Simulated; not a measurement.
Input (SVWN5/def2-TZVPD):

Input:
```yaml
crystal:
  periodic: [false, false, false]
  atoms:
    - {symbol: C, position_ang: [0.00080378, -0.02177211, 0.41324146]}
    - {symbol: C, position_ang: [-0.00024699, -0.78565312, -0.85206570]}
    - {symbol: C, position_ang: [-0.00289049, 0.75882242, -0.86330175]}
    - {symbol: C, position_ang: [0.00340449, -0.09814573, 1.74489492]}
    - {symbol: H, position_ang: [-0.90817693, -1.28775662, -1.19152984]}
    - {symbol: H, position_ang: [0.90811688, -1.28467239, -1.19490016]}
    - {symbol: H, position_ang: [0.90395000, 1.25679477, -1.21086112]}
    - {symbol: H, position_ang: [-0.91270055, 1.25370994, -1.20749014]}
    - {symbol: H, position_ang: [0.00238584, 0.94241549, 2.14816769]}
basis:
  gaussian:
    orbitals: def2-TZVPD
hamiltonian:
  xc: {name: SVWN5}
total_charge: -1
output: {forces: true}
```

Output:

```
WARN dft: RAYON_NUM_THREADS=4 ignored (pool sized by the plan → 4); use --threads N
Functional definition: SVWN5
integrals: 0.07 GiB planned
951 factors; their error is unknown
mean field: 0.79 GiB planned
mean field evaluation 1: about -4179.4360 eV, gradient 5.7e1 eV
mean field evaluation 2: about -4121.5278 eV, gradient 1.2e2 eV
mean field evaluation 4: about -4187.5644 eV, gradient 1.5e1 eV
mean field evaluation 8: about -4188.1341 eV, gradient 1.7e-1 eV
mean field evaluation 16: about -4188.0978 eV, gradient 1.0e-2 eV
mean field -4188.09783715 eV, -153.9097567206 hartree, gradient 1.7e-5 eV, S^2 0.000000; 0 other end points of the search recorded, 0 dependent functions left out
the calculation of the forces begins
reference -4188.09788842 eV, -153.9097586048 hartree; 15, 15 occupied and 178, 178 virtual orbitals, 951 factors
Total energy: -4188.09788842 eV, -153.9097586048 hartree
Atom 0 at     0.000804    -0.021772     0.413241 Å, force    -0.000083    -0.128095    -0.161765 eV/Å
Atom 1 at    -0.000247    -0.785653    -0.852066 Å, force    -0.000607     0.715898     0.327911 eV/Å
Atom 2 at    -0.002890     0.758822    -0.863302 Å, force     0.001723    -0.677448     0.308418 eV/Å
Atom 3 at     0.003404    -0.098146     1.744895 Å, force    -0.000603    -0.042777    -0.364104 eV/Å
Atom 4 at    -0.908177    -1.287757    -1.191530 Å, force    -0.293161    -0.129151    -0.056412 eV/Å
Atom 5 at     0.908117    -1.284672    -1.194900 Å, force     0.293386    -0.128155    -0.057500 eV/Å
Atom 6 at     0.903950     1.256795    -1.210861 Å, force     0.290694     0.129255    -0.062114 eV/Å
Atom 7 at    -0.912701     1.253710    -1.207490 Å, force    -0.291360     0.128266    -0.061034 eV/Å
Atom 8 at     0.002386     0.942415     2.148168 Å, force     0.000010     0.132207     0.126600 eV/Å
Dipole moment:    -0.002829     0.332056    -1.220451 e Å
```
